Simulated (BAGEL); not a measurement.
**CH4O (methanol) at 5 levels**

Aim: a comparison of 5 runs (HF/STO-3G, HF/def2-SVP, HF/jorge-DZP, HF/def2-TZVP, B3LYP/6-31G*) of CH4O (methanol). 

The calculation is run with BAGEL 1.2.2.

5 further runs of the same task are left out: 2 that didn't finish, 3 set aside as unsound or not needed.

## Step 1: The structure to begin with

CH4O has 6 atoms, charge 0, and is taken as a singlet. SMILES: `CO`. The coordinates come from a PBE0-D4/def2-TZVP relaxation.

Bond lengths: C1–O2 1.409 Å, C1–H3 1.090 Å, C1–H4 1.097 Å, C1–H5 1.097 Å, O2–H6 0.959 Å. Angles: C1–O2–H6 108.5°, O2–C1–H3 107.0°, O2–C1–H4 112.4°, O2–C1–H5 112.4°, H3–C1–H4 108.1°, H3–C1–H5 108.1°, H4–C1–H5 108.6°.

## Step 2: The energy at HF/STO-3G (run 1)

hf.json reads:

```json
{ "bagel" : [

{
  "title" : "molecule",
  "basis" : "sto-3g",
  "df_basis" : "qzvpp-jkfit",
  "angstrom" : "true",
  "geometry" : [
    { "atom" : "C", "xyz" : [      -0.088400,      -0.207400,      -0.275700 ] },
    { "atom" : "O", "xyz" : [      -0.165000,       0.316500,       1.030100 ] },
    { "atom" : "H", "xyz" : [      -0.864700,      -0.968400,      -0.360900 ] },
    { "atom" : "H", "xyz" : [       0.878800,      -0.683600,      -0.479200 ] },
    { "atom" : "H", "xyz" : [      -0.272700,       0.554400,      -1.043400 ] },
    { "atom" : "H", "xyz" : [       0.512100,       0.988500,       1.129100 ] }
  ]
},

{ "title" : "hf", "df" : "false" },

{ "title" : "print", "file" : "orbitals.molden", "orbitals" : "true" }

]}
```

Command:

```bash
$ BAGEL_NUM_THREADS=1 BAGEL hf.json > hf.out
```

Log:

```text
* using 1 threads per process

  ===============================================================
  ===============================================================

  *** Geometry ***

  { "atom" : "C", "xyz" : [     -0.167052,     -0.391929,     -0.520997 ] },
  { "atom" : "O", "xyz" : [     -0.311805,      0.598098,      1.946607 ] },
  { "atom" : "H", "xyz" : [     -1.634046,     -1.830011,     -0.682002 ] },
  { "atom" : "H", "xyz" : [      1.660691,     -1.291817,     -0.905557 ] },
  { "atom" : "H", "xyz" : [     -0.515328,      1.047664,     -1.971740 ] },
  { "atom" : "H", "xyz" : [      0.967729,      1.867994,      2.133690 ] },

  Number of auxiliary basis functions:      224

  Since a DF basis is specified, we compute 2- and 3-index integrals:
    o Being stored without compression. Storage requirement is 0.000 GB

  Number of basis functions:       14
  Number of electrons      :       18

    * METHOD: MOLECULE                             0.03

  *** RHF ***

  === Nuclear Repulsion ===
    40.4580026066

      * DIIS with orbital gradients will be used.

  === RHF iteration (sto-3g) ===
      0       -113.44338075          0.03782551           0.01
      1       -113.53961456          0.00818470           0.01
      2       -113.54608146          0.00242124           0.01
      3       -113.54674407          0.00059550           0.01
      4       -113.54679447          0.00013685           0.01
      5       -113.54679708          0.00001441           0.01
      6       -113.54679711          0.00000299           0.01
      7       -113.54679711          0.00000043           0.01
      8       -113.54679711          0.00000008           0.01
      9       -113.54679711          0.00000001           0.01
     10       -113.54679711          0.00000000           0.01
    * SCF iteration converged.

    * Permanent dipole moment:
           (   -0.395862,    -0.192302,     0.382133) a.u.

    * METHOD: HF                                   0.11

    * METHOD: PRINT                                0.00

  ===============================================================
```

Wall time 0.26 s (1 thread of Arm Neoverse V1, shared host).

## Step 3: A single-point energy at HF/def2-SVP (run 2)

job.json reads:

```json
{ "bagel": [

{
  "title": "molecule",
  "basis": "svp",
  "df_basis": "qzvpp-jkfit",
  "angstrom": true,
  "geometry": [
    { "atom": "C", "xyz": [      -0.088400,      -0.207400,      -0.275700 ] },
    { "atom": "O", "xyz": [      -0.165000,       0.316500,       1.030100 ] },
    { "atom": "H", "xyz": [      -0.864700,      -0.968400,      -0.360900 ] },
    { "atom": "H", "xyz": [       0.878800,      -0.683600,      -0.479200 ] },
    { "atom": "H", "xyz": [      -0.272700,       0.554400,      -1.043400 ] },
    { "atom": "H", "xyz": [       0.512100,       0.988500,       1.129100 ] }
  ]
},

{ "title": "hf", "df": false },

{ "title": "print", "file": "orbitals.molden", "orbitals": true }

]}
```

Command:

```bash
$ BAGEL_NUM_THREADS=1 BAGEL job.json > job.out
```

Log:

```text
* using 1 threads per process

  ===============================================================
  ===============================================================

  *** Geometry ***

  { "atom" : "C", "xyz" : [     -0.167052,     -0.391929,     -0.520997 ] },
  { "atom" : "O", "xyz" : [     -0.311805,      0.598098,      1.946607 ] },
  { "atom" : "H", "xyz" : [     -1.634046,     -1.830011,     -0.682002 ] },
  { "atom" : "H", "xyz" : [      1.660691,     -1.291817,     -0.905557 ] },
  { "atom" : "H", "xyz" : [     -0.515328,      1.047664,     -1.971740 ] },
  { "atom" : "H", "xyz" : [      0.967729,      1.867994,      2.133690 ] },

  Number of auxiliary basis functions:      224

  Since a DF basis is specified, we compute 2- and 3-index integrals:
    o Being stored without compression. Storage requirement is 0.004 GB

  Number of basis functions:       48
  Number of electrons      :       18

    * METHOD: MOLECULE                             0.05

  *** RHF ***

  === Nuclear Repulsion ===
    40.4580026066

      * DIIS with orbital gradients will be used.

  === RHF iteration (svp) ===
      0       -109.39284721          0.03581328           0.05
      1       -114.59583582          0.04863176           0.05
      2       -114.88741949          0.02185866           0.05
[... 10 lines of this table left out ...]
     13       -114.95430884          0.00000000           0.04
    * SCF iteration converged.

    * Permanent dipole moment:
           (   -0.481027,    -0.208339,     0.519920) a.u.

    * METHOD: HF                                   0.73

    * METHOD: PRINT                                0.01

  ===============================================================
```

Wall time 0.93 s (1 thread of Arm Neoverse V1, shared host).

Runs 3 to 4 aren't shown in full; the table further down has their settings and results.

## Step 4: Energy and forces at B3LYP/6-31G(d) (density fitting with qzvpp-jkfit, spherical functions) (run 5)

calc.json reads:

```json
{ "bagel": [

{
  "title": "molecule",
  "basis": "6-31gs.json",
  "df_basis": "qzvpp-jkfit",
  "angstrom": true,
  "geometry": [
    { "atom": "C", "xyz": [      -0.088400,      -0.207400,      -0.275700 ] },
    { "atom": "O", "xyz": [      -0.165000,       0.316500,       1.030100 ] },
    { "atom": "H", "xyz": [      -0.864700,      -0.968400,      -0.360900 ] },
    { "atom": "H", "xyz": [       0.878800,      -0.683600,      -0.479200 ] },
    { "atom": "H", "xyz": [      -0.272700,       0.554400,      -1.043400 ] },
    { "atom": "H", "xyz": [       0.512100,       0.988500,       1.129100 ] }
  ]
},

{
  "title": "force",
  "method": [
    { "title": "ks", "xc_func": "b3lyp" }
  ]
}

]}
```

The basis set 6-31G* is read from a file made from the Basis Set Exchange's data (not shown).

Command:

```bash
$ BAGEL_NUM_THREADS=1 BAGEL calc.json > calc.out
```

Log:

```text
* using 1 threads per process

  ===============================================================
  ===============================================================

  *** Geometry ***

[... 21 lines left out ...]
    * Removing 9177 points whose weight is below 1.00e-10
[... 13 lines left out ...]
    * SCF iteration converged.
[... 1 line left out ...]
    * Permanent dipole moment:
[... 30 lines left out ...]
    * METHOD: FORCE                                2.30

  ===============================================================
```

Wall time 2.5 s (1 thread of Arm Neoverse V1, shared host); peak memory 0.35 GiB.

## Step 5: All runs side by side

| run | level | integral approximation | nucleus | energy (Eh) | dipole moment (D) | HOMO energy (eV) | LUMO energy (eV) | wall time |
| --- | --- | --- | --- | --- | --- | --- | --- | --- |
| 1 | HF/STO-3G | none | point | -113.546797 | 1.48 | -9.68 | 16.04 | 0.26 s |
| 2 | HF/def2-SVP | none | point | -114.954309 | 1.88 | -12.13 | 4.85 | 0.93 s |
| 3 | HF/jorge-DZP (DC, density fitting with svp-jkfit) | svp-jkfit | finite | -115.137573 | 1.87 | – | – | 6.9 s |
| 4 | HF/def2-TZVP | none | point | -115.092385 | 1.81 | -12.23 | 3.74 | 5.7 s |
| 5 | B3LYP/6-31G* (density fitting with qzvpp-jkfit, spherical functions) | qzvpp-jkfit | point | -115.712073 | 1.66 | – | – | 2.5 s |

## Step 6: Outcome

| quantity | value |
| --- | --- |
| run 5: total energy | -115.71207 Eh |
| run 5: dipole moment | 1.66 D |
| run 5: largest force on an atom | 0.559 eV/Å |

What this shows: The dipole moment (its size) runs from 1.48 D (HF/STO-3G) to 1.88 D (HF/def2-SVP). Over runs 1, 2, 4 the HOMO–LUMO gap runs from 15.97 eV (HF/def2-TZVP) to 25.72 eV (HF/STO-3G). In run 1 the basis is minimal, so the values are rough. All runs together took 16 s, the longest 6.9 s.
